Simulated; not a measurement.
Geometry (Å), basis aug-cc-pVTZ:
```xyz
11

O     -0.04634    -0.67305     0.09093
C     -0.05292     0.73252    -0.05466
C      1.23300    -1.23469    -0.09433
C     -1.42384     1.25020     0.11614
H      0.63446     1.19531     0.67586
H      0.34898     1.00382    -1.05108
H      1.13647    -2.31162     0.03326
H      1.62176    -1.02639    -1.09995
H      1.95144    -0.85026     0.64168
H     -2.26252     0.57074     0.09343
H     -1.59734     2.31467     0.17647
```

Output of a run of the program:

```
WARN dft: RAYON_NUM_THREADS=4 ignored (pool sized by the plan → 4); use --threads N
Functional definition: HF
integrals: 0.28 GiB planned
1454 factors; their error is unknown
mean field: 2.46 GiB planned
mean field evaluation 1: about -5236.0326 eV, gradient 2.5e1 eV
mean field evaluation 2: about -5238.8428 eV, gradient 1.1e1 eV
mean field evaluation 4: about -5239.4679 eV, gradient 1.1e0 eV
mean field evaluation 8: about -5239.4834 eV, gradient 6.4e-2 eV
mean field -5239.49604035 eV, -192.5479280247 hartree, gradient 1.6e-5 eV, S^2 0.763348; 0 other end points of the search recorded, 0 dependent functions left out
reference -5239.49604035 eV, -192.5479280247 hartree; 17, 16 occupied and 328, 329 virtual orbitals, 1454 factors
Total energy: -5239.49604035 eV, -192.5479280247 hartree
```

Task: Write an input that produces this run.

Result: This is not unique; one that fits is 
Input:
```yaml
crystal:
  periodic: [false, false, false]
  atoms:
    - {symbol: O, position_ang: [-0.04634422, -0.67304699, 0.09092762]}
    - {symbol: C, position_ang: [-0.05291725, 0.73251557, -0.05466044]}
    - {symbol: C, position_ang: [1.23300486, -1.23469327, -0.09432707]}
    - {symbol: C, position_ang: [-1.42383591, 1.25019667, 0.11613972]}
    - {symbol: H, position_ang: [0.63445594, 1.19531475, 0.67585883]}
    - {symbol: H, position_ang: [0.34897909, 1.00381637, -1.05108243]}
    - {symbol: H, position_ang: [1.13647199, -2.31162275, 0.03325639]}
    - {symbol: H, position_ang: [1.62175563, -1.02638518, -1.09994825]}
    - {symbol: H, position_ang: [1.95143697, -0.85026382, 0.64168156]}
    - {symbol: H, position_ang: [-2.26251947, 0.57073731, 0.09343214]}
    - {symbol: H, position_ang: [-1.59733654, 2.31466541, 0.17646751]}
basis:
  gaussian:
    orbitals: aug-cc-pVTZ
hamiltonian:
  xc: hf
magnetization: {spin_polarized: true, initial_magnetization: 1}
```
